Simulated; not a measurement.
**One shape, several levels: ClF (chlorine monofluoride)**

We compute a comparison of 6 runs (HF/3-21G, PBE-QIDH/cc-pVTZ, PBE0/cc-pVTZ, RPA@PBE/cc-pVTZ, RPA@PBE0/cc-pVTZ, BCCD(T)/cc-pVTZ) of ClF (chlorine monofluoride). 

Program for the calculation: unnamed code.

**1. The molecule**

ClF: 2 atoms, total charge 0, spin state singlet. SMILES: `FCl`. The F1–Cl2 distance was set to 2.106 Å, away from the relaxed value.

Bond lengths: F1–Cl2 2.106 Å.

**2. The energy at HF/3-21G (run 1)**

Input file molecule.yaml:

```yaml
crystal:
  periodic: [false, false, false]
  atoms:
    - {symbol: F, position_ang: [-0.000000, -0.000000, -0.454640]}
    - {symbol: Cl, position_ang: [0.000000, 0.000000, 1.650960]}
basis:
  gaussian:
    orbitals: 3-21G.json
hamiltonian:
  xc: hf
accuracy: high
output:
  orbitals: {seedname: orbitals}
```

The basis set 3-21G is read from a file made from the Basis Set Exchange's data (not shown).

Started as:

```sh
$ dft run molecule.yaml --threads 1 --pin off --max-ram 3480MiB --events-out events.jsonl --progress --plain --runs-dir runs
```

Log:

```text
Warning: RAYON_NUM_THREADS=1 ignored (pool sized by the plan → 1); use --threads N
Functional definition: HF
  name "HF"
  exchange = exact_x
  correlation = 0
374 factors; integrals over basis functions are off by at most 3.8e-9 eV
mean field evaluation 1: about -15129.5102 eV, gradient 2.2e1 eV
mean field evaluation 2: about -15129.5127 eV, gradient 2.2e1 eV
mean field evaluation 4: about -15130.8454 eV, gradient 4.0e0 eV
mean field evaluation 8: about -15130.8764 eV, gradient 1.5e-4 eV
mean field evaluation 16: about -15130.8764 eV, gradient 2.7e-8 eV
mean field -15130.87640534 eV, -556.0494518200 hartree, gradient 2.7e-8 eV, S^2 0.000000; 0 other end points of the search recorded, 0 dependent functions left out
reference -15130.87640534 eV, -556.0494518200 hartree; 13, 13 occupied and 9, 9 virtual orbitals, 374 factors
Total energy: -15130.87640534 eV, -556.0494518200 hartree
```

Run time: 0.12 s. Hardware: 1 thread of Arm Neoverse V2, shared host.

**3. A single-point energy at PBE-QIDH/cc-pVTZ (run 2)**

Input file in.yaml:

```yaml
crystal:
  periodic: [false, false, false]
  atoms:
    - symbol: F
      position_ang: [-0.000000, -0.000000, -0.454640]
    - symbol: Cl
      position_ang: [0.000000, 0.000000, 1.650960]
basis:
  gaussian: {orbitals: cc-pVTZ}
hamiltonian: {xc: {name: PBE-QIDH}}
correlation: {frozen_orbitals: {Cl: 5, F: 1}}
accuracy: high
output: {orbitals: {seedname: orbitals}}
```

Started as:

```sh
$ dft run in.yaml --threads 1 --pin off --max-ram 3480MiB --events-out events.jsonl --progress --plain --runs-dir runs
```

Log:

```text
Warning: RAYON_NUM_THREADS=1 ignored (pool sized by the plan → 1); use --threads N
Functional definition: PBE-QIDH
  name "PBE-QIDH"
  parameter a = 3^(-1/3)
  parameter c = 1/3
  exchange = (1 - a)*pbe_x + a*exact_x
  correlation = (1 - c)*pbe_c + c*(mp2_os + mp2_ss)
840 factors; integrals over basis functions are off by at most 4.0e-9 eV
mean field evaluation 1: about -15220.9555 eV, gradient 2.9e1 eV
mean field evaluation 2: about -15220.9595 eV, gradient 2.9e1 eV
mean field evaluation 4: about -15222.7144 eV, gradient 2.6e0 eV
mean field evaluation 8: about -15222.7310 eV, gradient 1.1e-1 eV
mean field evaluation 16: about -15222.7310 eV, gradient 2.0e-6 eV
mean field -15222.73102111 eV, -559.4250466880 hartree, gradient 7.1e-9 eV, S^2 0.000000; 0 other end points of the search recorded, 0 dependent functions left out; unrestricted orbitals would lower it
6 core orbitals not correlated: weight in the atoms' cores, before any rotation towards them, 1.000 or more for the frozen orbitals, at most 0.000 for the correlated occupied ones
reference -15222.73102159 eV, -559.4250467056 hartree; 7, 7 occupied and 51, 51 virtual orbitals, 840 factors
second order -14.71240422 eV of doubles, -0.00000000 eV of singles
Total energy: -15227.63515632 eV, -559.6052703331 hartree
```

Wall time 2.2 s (1 thread of Arm Neoverse V2, shared host); peak memory 0.12 GiB.

Runs 3 to 5 aren't shown in full; the table further down has their settings and results.

**4. The energy at BCCD(T)/cc-pVTZ (run 6)**

Edit molecule.yaml of step 2 so:

```diff
@@ -7,7 +7,8 @@
   gaussian:
-    orbitals: 3-21G.json
-hamiltonian:
-  xc: hf
+    orbitals: cc-pVTZ
+correlation:
+  method: bccd_t
+  frozen_orbitals: {Cl: 5, F: 1}
 accuracy: high
-output:
-  orbitals: {seedname: orbitals}
+scf:
+  omitted_lower_state_checks: [cluster_reference, increment]
```

Started as:

```sh
$ dft run molecule.yaml --threads 1 --pin off --max-ram 3480MiB --events-out events.jsonl --progress --plain --runs-dir runs
```

Log:

```text
Warning: RAYON_NUM_THREADS=1 ignored (pool sized by the plan → 1); use --threads N
[... 4 set-up lines as earlier in the session ...]
these checks for a lower state are left out or cut short: cluster_reference, increment
840 factors; integrals over basis functions are off by at most 4.0e-9 eV
mean field evaluation 1: about -15204.5791 eV, gradient 2.7e1 eV
mean field evaluation 2: about -15204.5855 eV, gradient 2.7e1 eV
mean field evaluation 4: about -15206.1827 eV, gradient 2.7e0 eV
mean field evaluation 8: about -15206.2102 eV, gradient 1.9e-1 eV
mean field evaluation 16: about -15206.2103 eV, gradient 1.5e-8 eV
mean field evaluation 32: about -15201.4489 eV, gradient 9.3e-1 eV
mean field evaluation 64: about -15202.4683 eV, gradient 6.1e0 eV
mean field -15206.21029184 eV, -558.8179210857 hartree, gradient 1.5e-8 eV, S^2 0.000000; 4 other end points of the search recorded, 0 dependent functions left out; unrestricted orbitals would lower it
6 core orbitals not correlated: weight in the atoms' cores, before any rotation towards them, 1.000 or more for the frozen orbitals, at most 0.000 for the correlated occupied ones
reference -15206.21029184 eV, -558.8179210857 hartree; 7, 7 occupied and 51, 51 virtual orbitals, 840 factors
second order -12.90192462 eV of doubles, -0.00000000 eV of singles
cycle   1  -12.76791993 eV  change   -2.7e-1 eV  update   1.0e-1
cycle   2  -13.14478336 eV  change   -3.8e-1 eV  update   5.2e-2
cycle   3  -13.36264442 eV  change   -2.2e-1 eV  update   3.1e-2
cycle   4  -13.35101676 eV  change    1.2e-2 eV  update   9.8e-3
cycle   5  -13.35408705 eV  change   -3.1e-3 eV  update   4.2e-3
cycle   6  -13.35810987 eV  change   -4.0e-3 eV  update   1.5e-3
cycle   7  -13.35721665 eV  change    8.9e-4 eV  update   6.4e-4
cycle   8  -13.35704099 eV  change    1.8e-4 eV  update   2.9e-4
cycle   9  -13.35710210 eV  change   -6.1e-5 eV  update   1.6e-4
cycle  10  -13.35698422 eV  change    1.2e-4 eV  update   7.4e-5
cycle  11  -13.35710980 eV  change   -1.3e-4 eV  update   2.8e-5
cycle  12  -13.35709891 eV  change    1.1e-5 eV  update   9.2e-6
cycle  13  -13.35711396 eV  change   -1.5e-5 eV  update   4.3e-6
cycle  14  -13.35711571 eV  change   -1.8e-6 eV  update   1.7e-6
cycle  15  -13.35711415 eV  change    1.6e-6 eV  update   5.0e-7
cycle  16  -13.35711422 eV  change   -7.2e-8 eV  update   2.2e-7
cycle  17  -13.35711425 eV  change   -3.2e-8 eV  update   7.5e-8
cycle  18  -13.35711448 eV  change   -2.2e-7 eV  update   4.4e-8
cycle  19  -13.35711207 eV  change    2.4e-6 eV  update   3.2e-7
cycle  20  -13.35711239 eV  change   -3.2e-7 eV  update   1.5e-7
cycle  21  -13.35711187 eV  change    5.2e-7 eV  update   6.8e-8
cycle  22  -13.35711181 eV  change    5.5e-8 eV  update   1.5e-8
cycle  23  -13.35711182 eV  change   -3.4e-9 eV  update   6.2e-9
cycle  24  -13.35711181 eV  change    6.0e-9 eV  update   3.9e-9
cycle  25  -13.35711182 eV  change   -5.9e-9 eV  update   2.0e-9
cycle  26  -13.35711182 eV  change  -7.6e-10 eV  update  7.7e-10
perturbative correction -0.71121666 eV, -0.0261367303 hartree
WARN: these amplitudes may be one of several solutions (largest doubles amplitude 0.25, level shift 1.39 eV)
Total energy: -15220.27862032 eV, -559.3349226215 hartree
Checks for a lower state left out: cluster_reference, increment
```

Wall time 3.3 s (1 thread of Arm Neoverse V2, shared host); peak memory 0.2 GiB.

**5. All runs side by side**

| run | level | frozen core orbitals | energy (Eh) | wall time |
| --- | --- | --- | --- | --- |
| 1 | HF/3-21G | – | -556.049452 | 0.12 s |
| 2 | PBE-QIDH/cc-pVTZ | 6 | -559.605270 | 2.2 s |
| 3 | PBE0/cc-pVTZ | – | -559.707909 | 1.6 s |
| 4 | RPA@PBE/cc-pVTZ | 6 | -559.536834 | 3.3 s |
| 5 | RPA@PBE0/cc-pVTZ | 6 | -559.477357 | 3.3 s |
| 6 | BCCD(T)/cc-pVTZ | 6 | -559.334923 | 3.3 s |

**6. Results**

| quantity | value |
| --- | --- |
| run 6: total energy | -559.33492 Eh |
| run 6: correlation energy (6 core orbitals frozen) | -517.0 mEh |
| run 6: (T) correction | -26.14 mEh |

Among the like runs compared (one geometry, species and surroundings), the HOMO–LUMO gap runs from 3.70 eV (PBE0/cc-pVTZ) to 12.16 eV (HF/3-21G). The two ends differ in method and basis. Totals of different functionals can't be ranked against each other. All runs together took 14 s, the longest 3.3 s.
